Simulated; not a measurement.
We consider 1T (CdI2-type) PtS2, described by PBE-D3(BJ) (PAW).

Settings: plane-wave cutoff 520 eV, 12×12×8 k mesh (along the axes of the cell as run), Fermi–Dirac smearing 0.01 eV, scalar-relativistic PAW data made under PBE.

The cell is scaled about its equilibrium volume:

Shape and atoms are relaxed at each volume.

```json
[
 {"V (Å³/atom)": "16.592", "P (GPa)": "2.09", "c (Å)": "4.498", "a (Å)": "3.575"},
 {"V (Å³/atom)": "16.937", "P (GPa)": "0.88", "c (Å)": "4.577", "a (Å)": "3.580"},
 {"V (Å³/atom)": "17.283", "P (GPa)": "0.00", "c (Å)": "4.663", "a (Å)": "3.583"},
 {"V (Å³/atom)": "17.629", "P (GPa)": "-0.68", "c (Å)": "4.753", "a (Å)": "3.585"},
 {"V (Å³/atom)": "17.974", "P (GPa)": "-1.18", "c (Å)": "4.844", "a (Å)": "3.585"}
]
```

Note: on this k mesh the solid has a small gap of about 0.06 eV at the equilibrium volume; it widens on expansion, and the bands overlap at both compressed volumes.

The program is a code for electronic structure.
